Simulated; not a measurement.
A run for the program: R-CCSD(T)/aug-cc-pV(Q+d)Z on NH3 (SMILES N). Files ending in .json are basis or fitting sets from the Basis Set Exchange.

Input:
```yaml
crystal:
  periodic: [false, false, false]
  atoms:
    - {symbol: N, position_ang: [0.08141715, -0.08459136, 0.02662002]}
    - {symbol: H, position_ang: [0.71660553, 0.69713029, -0.08731696]}
    - {symbol: H, position_ang: [0.50144824, -0.88624045, -0.42973354]}
    - {symbol: H, position_ang: [-0.76990162, 0.13822243, -0.47619660]}
basis:
  gaussian:
    orbitals: aug-cc-pV_Q+d_Z.json
magnetization: {spin_polarized: false}
correlation: {method: ccsd_t, electrons: outside_noble_gas}
scf: {lower_state_search: off}
```

Program output:

```
WARN dft: RAYON_NUM_THREADS=2 ignored (pool sized by the plan → 2); use --threads N
Functional definition: HF
these checks for a lower state are left out or cut short: stability, starts, cluster_reference, orbital_swaps, neighbouring_geometries, increment
integrals: 1.07 GiB planned
1276 factors; integrals over basis functions are off by at most 6.7e-4 eV
mean field: 0.54 GiB planned
mean field evaluation 1: about -1527.9170 eV, gradient 3.2e1 eV
mean field evaluation 2: about -1527.9168 eV, gradient 3.2e1 eV
mean field evaluation 4: about -1529.9179 eV, gradient 1.6e0 eV
mean field evaluation 8: about -1529.9300 eV, gradient 7.6e-4 eV
mean field -1529.93002899 eV, -56.2238915414 hartree, gradient 1.0e-6 eV, S^2 0.000000; 0 other end points of the search recorded, 0 dependent functions left out
1 core orbitals not correlated
reference -1529.93002899 eV, -56.2238915414 hartree; 4, 4 occupied and 213, 213 virtual orbitals, 1276 factors
second order -6.90699227 eV of doubles, -0.00000000 eV of singles
coupled cluster: 3.28 GiB planned
cycle   1  -6.98772956 eV  change   -8.1e-2 eV  update   4.3e-2
cycle   2  -7.12760929 eV  change   -1.4e-1 eV  update   1.2e-2
cycle   3  -7.15316897 eV  change   -2.6e-2 eV  update   5.1e-3
cycle   4  -7.15185204 eV  change    1.3e-3 eV  update   1.1e-3
cycle   5  -7.15195799 eV  change   -1.1e-4 eV  update   5.0e-4
cycle   6  -7.15200127 eV  change   -4.3e-5 eV  update   1.3e-4
cycle   7  -7.15194174 eV  change    6.0e-5 eV  update   5.0e-5
cycle   8  -7.15193378 eV  change    8.0e-6 eV  update   2.0e-5
cycle   9  -7.15193521 eV  change   -1.4e-6 eV  update   7.3e-6
perturbative correction -0.24387406 eV, -0.0089622063 hartree
Total energy: -1537.32583825 eV, -56.4956825188 hartree
Checks for a lower state left out: stability, starts, cluster_reference, orbital_swaps, neighbouring_geometries, increment
```

The calculation finished and met its thresholds.

Cost: about 27 core-seconds (a rough figure).
